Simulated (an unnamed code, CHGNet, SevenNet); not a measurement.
## Lattice parameter a of antifluorite Cu2Se (high-temperature phase) at several levels of theory

No measured value is used here.

```csv
level (code),value (Å)
CHGNet 0.3.0 (CHGNet),5.803
SevenNet-0 (SevenNet),5.803
SevenNet-l3i5 (SevenNet),5.810
LDA (unnamed code),5.652
PBEsol (unnamed code),(withheld)
```

Fill in the missing entries.


- PBEsol (unnamed code), value (Å): 5.719

CHGNet 0.3.0, SevenNet-0, SevenNet-l3i5, LDA, PBEsol: the relaxation could not lower the start's symmetry, so the cell can be a saddle point above a distorted one. LDA, PBEsol: symmetry holds this phase in the static calculation, where it need not be a minimum. The unnamed code's density-functional and Hartree–Fock values are scalar-relativistic unless marked +SOC, with PAW data made under PBE.

Machine-learned potentials (CHGNet 0.3.0, SevenNet-0, SevenNet-l3i5) are trained on DFT data, which may include these solids.
